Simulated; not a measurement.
Structure relaxation of CoO₃

Level of theory: DFT PBE, scalar-relativistic, plane waves, PAW. Cutoff 420 eV, Γ-centred k mesh, Gaussian smearing, collinear spin, first started from parallel moments.

CoO₃ was placed on the BiF3 (D0_3) structure type (Fm-3m, No. 225), with Co in place of Bi, O in place of F, at a guessed volume.

```xyz
4
Lattice="0.0000 2.6525 2.6525 2.6525 0.0000 2.6525 2.6525 2.6525 0.0000" Properties=species:S:1:pos:R:3 pbc="T T T"
Co    0.0000    0.0000    0.0000
O     2.6525    2.6525    2.6525
O     1.3262    1.3262    1.3262
O     3.9787    3.9787    3.9787
```

Cell and atoms relax at zero pressure; the relaxation can't lower the symmetry of the start. After a coarse first stage the cell is made exact in the group found at 0.06 Å.

Formation energies are uncorrected and refer to the elements' standard structures at the same level (O₂ as a molecule).

(1) What does it relax into?

(2) What are its volume, energy, gap and moment?

## Answers

(1) It keeps Fm-3m (No. 225). The result has the BiF3 (D0_3) structure. Conventional cell: a = 5.094 Å. Co is coordinated by 8 O at 2.21 Å and 6 O at 2.55 Å; around O on Wyckoff site b (1 atom of the primitive cell) lie 8 O at 2.21 Å and 6 Co at 2.55 Å; O on Wyckoff site c (2 atoms of the primitive cell) has 4 Co at 2.21 Å, 4 O at 2.21 Å and 6 O at 2.55 Å.

```
Co O
1.0
     0.00000    2.54690    2.54690
     2.54690    0.00000    2.54690
     2.54690    2.54690    0.00000
Co O
1 3
Direct
  0.00000 0.00000 0.00000
  0.50000 0.50000 0.50000
  0.25000 0.25000 0.25000
  0.75000 0.75000 0.75000
```

(2) The volume per atom is 8.26 Å³. The density is 5.37 g/cm³, the energy over the elements is 0.83 eV/atom and the gap on the 16×16×16 mesh is 0 eV (a metal). The net moment per atom is 0.24 μB. The largest site moment is 1.52 μB.

The final run used a 16×16×16 mesh on its 4-atom cell and 0.10 eV smearing. For metals, differences of a few meV/atom aren't resolved. Symmetry constrained the relaxation, so the result can be a saddle point. The steps took about 60 core-seconds in all.

Cost: 3 runs of about 0.96 core-minutes in all, on Intel Xeon 6975P-C (Granite Rapids) (shared hosts).